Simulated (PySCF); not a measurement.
Gas-phase reaction: 2 Si₂H₆ + C₄H₈ (1-butene) ⇌ 2 vinylsilane + 2 SiH₄

Computed with PySCF and rigid-rotor harmonic-oscillator thermochemistry at 1 bar. S°(298 K) at PBE0/def2-TZVP differs from the NASA 1993 table for C₄H₈ (1-butene) (-15 J/mol/K); whether the harmonic model or the table's entry is off was not settled. † marks an energy on the PBE0/def2-TZVP geometry and frequencies; other levels use their own. MP2 freezes the core. 6-31G* has spherical d functions here. All species are closed-shell singlets. B3LYP is the form with VWN-RPA correlation. MP2 isn't extrapolated to the basis-set limit; its ΔH°(298 K) is 103.3 kJ in def2-SVP and 93.9 kJ in def2-TZVPP. The harmonic model lacks anharmonicity and excited electronic states, which grow with temperature; levels with a mode under 35 cm⁻¹ are left out. Internal rotation in Si₂H₆, C₄H₈ (1-butene), vinylsilane is treated as a harmonic vibration of one conformer, which makes the entropy rough.

```json
[
 {"level": "B3LYP/6-31G*", "ΔE electronic, kJ": "130", "ΔH°(298 K), kJ": "107", "ΔS°(298 K), J/K": "141", "ΔG°(2000 K), kJ": "-160"},
 {"level": "B3LYP/def2-TZVP†", "ΔE electronic, kJ": "104", "ΔH°(298 K), kJ": "81", "ΔS°(298 K), J/K": "141", "ΔG°(2000 K), kJ": "-185"},
 {"level": "BLYP/def2-TZVP†", "ΔE electronic, kJ": "92", "ΔH°(298 K), kJ": "69", "ΔS°(298 K), J/K": "141", "ΔG°(2000 K), kJ": "-198"},
 {"level": "HF/6-31G*", "ΔE electronic, kJ": "104", "ΔH°(298 K), kJ": "80", "ΔS°(298 K), J/K": "142", "ΔG°(2000 K), kJ": "-190"},
 {"level": "MP2/def2-SVP†", "ΔE electronic, kJ": "127", "ΔH°(298 K), kJ": "103", "ΔS°(298 K), J/K": "141", "ΔG°(2000 K), kJ": "-163"},
 {"level": "PBE/def2-SVP", "ΔE electronic, kJ": "160", "ΔH°(298 K), kJ": "138", "ΔS°(298 K), J/K": "141", "ΔG°(2000 K), kJ": "-129"},
 {"level": "PBE0/def2-QZVP†", "ΔE electronic, kJ": "151", "ΔH°(298 K), kJ": "128", "ΔS°(298 K), J/K": "141", "ΔG°(2000 K), kJ": "-139"},
 {"level": "PBE0/def2-SVP†", "ΔE electronic, kJ": "167", "ΔH°(298 K), kJ": "144", "ΔS°(298 K), J/K": "141", "ΔG°(2000 K), kJ": "-123"},
 {"level": "ωB97M-V/def2-TZVP†", "ΔE electronic, kJ": "117", "ΔH°(298 K), kJ": "94", "ΔS°(298 K), J/K": "141", "ΔG°(2000 K), kJ": "-172"}
]
```
ΔH° is lowest at BLYP/def2-TZVP† and highest at PBE0/def2-SVP†. No reference value is set beside these.
